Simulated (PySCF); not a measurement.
Acid–base and redox partners of c1ccsc1. Isolated molecules, 0 K electronic values unless said otherwise. One relaxed conformer stands for each flexible species; it need not be the lowest. Strings in code marks are SMILES.

The T1 excitation (TDA) from two functionals at the same geometries (B3LYP-D3(BJ)/def2-TZVP), both in PySCF: PBE-D3(BJ)/def2-TZVP and TPSSh-D3(BJ)/def2-TZVP. Excitations are Tamm–Dancoff values on a coarser integration grid. The basis has no diffuse functions, so Rydberg states are missing or too high.

```
species                                                        PBE-D3(BJ)/def2-TZVP (eV)
-------------------------------------------------------------  -------------------------
neutral parent (`c1ccsc1`)                                                          3.88
proton added at C1 (`[CH+]1SC=CC1` (not the most basic site))                       2.55
proton added at C3 (`C1=CSC[CH+]1`)                                                 2.68
proton added at S4 (`c1cc[sH+]c1` (not the most basic site))                        3.08
```

Task: What does TPSSh-D3(BJ)/def2-TZVP give for each?

Result: 
- neutral parent (`c1ccsc1`): 3.82
- proton added at C1 (`[CH+]1SC=CC1` (not the most basic site)): 2.52
- proton added at C3 (`C1=CSC[CH+]1`): 2.65
- proton added at S4 (`c1cc[sH+]c1` (not the most basic site)): 3.04
Over these rows, drawn at random from the members with no instability flagged (it was tested for open shells, ions and some series alone), PBE minus TPSSh-D3(BJ): mean +0.04 eV, from +0.03 eV to +0.07 eV.
